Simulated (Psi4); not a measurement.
**C2F2O (SMILES O=C=C(F)F): HF/def2-SVPD**

What is the vertical electron affinity of C2F2O at HF/def2-SVPD? 

The results are computed with Psi4 1.11.

2 further runs of the same task are left out: 2 set aside as unsound or not needed.

### Step 1. The structure to begin with

C2F2O has 5 atoms, charge 0, and is taken as a singlet. As SMILES, `O=C=C(F)F`. Geometry: relaxed at GFN2-xTB.

Bond lengths: O1–C2 1.162 Å, C2–C3 1.308 Å, C3–F4 1.338 Å, C3–F5 1.338 Å. Angles: O1–C2–C3 180.0°, C2–C3–F4 123.6°, C2–C3–F5 123.6°, F4–C3–F5 112.8°.

### Step 2. The energy at HF/def2-SVPD

File input.dat:

```
memory 1600 mb

molecule {
  O      0.745620    -0.901860     1.634620
  C      0.314460    -0.380840     0.689950
  C     -0.170060     0.205740    -0.373410
  F     -1.018650    -0.384370    -1.223640
  F      0.128630     1.461330    -0.727510
  symmetry c1
  no_reorient
  no_com
}

set globals {
  puream true
  e_convergence 1e-09
  d_convergence 1e-08
  scf_type pk
}

energy_value = energy('scf/def2-SVPD')
```

Launch:

```console
$ psi4 input.dat output.dat -n 1
```

output.dat, shortened:

```text
[...]
  Running in c1 symmetry.
[...]
  Nuclear repulsion =  155.583129242461922
[...]
  Multiplicity = 1
[...]
  Nalpha       = 19
  Nbeta        = 19
[...]
    Number of basis functions: 109
[...]
   @RHF iter   1:  -349.02457024517213   -6.26986e-01   4.37919e-03 ADIIS/DIIS
[...]
   @RHF iter  13:  -349.11723377592949   -7.38964e-13   2.32008e-09 DIIS
[...]
    Orbital Energies [Eh]
    ---------------------
    Doubly Occupied:
       1A    -26.365170     2A    -26.365148     3A    -20.671021
       4A    -11.448805     5A    -11.422909     6A     -1.686179
       7A     -1.628431     8A     -1.492327     9A     -1.085081
      10A     -0.875437    11A     -0.814573    12A     -0.785627
      13A     -0.772595    14A     -0.713025    15A     -0.706240
      16A     -0.688855    17A     -0.678204    18A     -0.628391
      19A     -0.390335
[...]
  @RHF Final Energy:  -349.11723377592949
   => Energetics <=
    Nuclear Repulsion Energy =            155.5831292424619221
    One-Electron Energy =                -790.9640183670219358
    Two-Electron Energy =                 286.2636553486304933
    Total Energy =                       -349.1172337759294919
[...]
 Multipole Moments:
 ------------------------------------------------------------------------------------
     Multipole            Electronic (a.u.)      Nuclear  (a.u.)        Total (a.u.)
 ------------------------------------------------------------------------------------
 L = 1.  Multiply by 2.5417464519 to convert [e a0] to [Debye]
 Dipole X            :          2.2420801           -2.2276470            0.0144331
 Dipole Y            :         -2.7150371            2.6969415           -0.0180955
 Dipole Z            :          4.9155106           -4.8833358            0.0321749
 Magnitude           :                                                    0.0396356
[...]
```

Wall time 3.9 s (1 thread of Intel Xeon Platinum 8488C (Sapphire Rapids), shared host); peak memory 0.45 GiB.

### Step 3. The doublet anion at the same level

File input.dat:

```
memory 1600 mb

molecule molecule1 {
  -1 2
  O      0.745620    -0.901860     1.634620
  C      0.314460    -0.380840     0.689950
  C     -0.170060     0.205740    -0.373410
  F     -1.018650    -0.384370    -1.223640
  F      0.128630     1.461330    -0.727510
  symmetry c1
}

set basis def2-SVPD
set reference uhf
set puream true
set e_convergence 1e-09
set d_convergence 1e-08
set scf_type pk
set maxiter 200

e, wfn = energy("scf", return_wfn=True)
oeprop(wfn, "QUADRUPOLE", "DIPOLE", "WIBERG_LOWDIN_INDICES", title="SCF")
print_variables()
```

Launch:

```console
$ psi4 input.dat output.dat -n 1
```

output.dat, shortened:

```text
[...]
  Running in c1 symmetry.
[...]
  Nuclear repulsion =  155.583129242461922
[...]
  Multiplicity = 2
[...]
  Nalpha       = 20
  Nbeta        = 19
[...]
    Number of basis functions: 109
[...]
   @UHF iter   1:  -348.98019502683087   -5.82611e-01   4.88190e-03 DIIS/ADIIS
[...]
   @UHF iter  17:  -349.11058383005667   -3.12639e-12   5.80471e-09 DIIS
[...]
   @S^2 Observed:                7.819555301E-01
[...]
    Orbital Energies [Eh]
    ---------------------
    Alpha Occupied:
       1A    -26.109266     2A    -26.109229     3A    -20.329118
       4A    -11.139007     5A    -11.055259     6A     -1.437637
       7A     -1.383285     8A     -1.182402     9A     -0.793349
      10A     -0.623344    11A     -0.581016    12A     -0.530975
      13A     -0.491705    14A     -0.469163    15A     -0.445920
      16A     -0.443852    17A     -0.411133    18A     -0.369834
      19A     -0.093688    20A     -0.051292
    Alpha Virtual:
      21A      0.247323    22A      0.266752    23A      0.303379
      24A      0.329412    25A      0.329995    26A      0.338189
[...]
  @UHF Final Energy:  -349.11058383005667
   => Energetics <=
    Nuclear Repulsion Energy =            155.5831292424619221
    One-Electron Energy =                -801.7142220993355295
    Two-Electron Energy =                 297.0205090268169101
    Total Energy =                       -349.1105838300566688
  UHF NO Occupations:
  HONO-2 :   18  A 1.9959304
  HONO-1 :   19  A 1.9912578
[...]
 Multipole Moments:
 ------------------------------------------------------------------------------------
     Multipole            Electronic (a.u.)      Nuclear  (a.u.)        Total (a.u.)
 ------------------------------------------------------------------------------------
 L = 1.  Multiply by 2.5417464519 to convert [e a0] to [Debye]
 Dipole X            :         -1.2198885            0.7647652           -0.4551234
 Dipole Y            :          1.4759550           -0.9253591            0.5505958
 Dipole Z            :         -2.6737649            1.6765656           -0.9971992
 Magnitude           :                                                    1.2266619
 L = 2.  Multiply by 1.3450342976 to convert [e a0^2] to [Debye ang]
 Quadrupole XX       :        -75.7794411           52.3871963          -23.3922448
 Quadrupole XY       :          4.5547309           -3.7617570            0.7929739
[...]
```

It took 5.1 s on 1 thread of Intel Xeon Platinum 8488C (Sapphire Rapids), shared host; peak memory 0.45 GiB.

### Step 4. What came out

Level: HF/def2-SVPD.

| quantity | value |
| --- | --- |
| singlet C2F2O: total energy | -349.11723 Eh |
| singlet C2F2O: dipole moment | 0.10 D |
| singlet C2F2O: HOMO energy | -10.62 eV |
| singlet C2F2O: LUMO energy | 1.58 eV |
| singlet C2F2O: HOMO–LUMO gap | 12.20 eV |
| doublet anion: total energy | -349.11058 Eh |
| doublet anion: HOMO energy (highest over α and β) | -1.40 eV |
| doublet anion: LUMO energy (lowest over α and β) | 6.73 eV |
| doublet anion: ⟨S²⟩ | 0.782 |
| vertical electron affinity (to the doublet anion) | -0.181 eV |

What this shows: The anion lies 0.18 eV (17.5 kJ/mol) above the neutral: the electron isn't bound at this level, and such a value depends on the basis. Hartree–Fock misses the correlation that binds many anions.
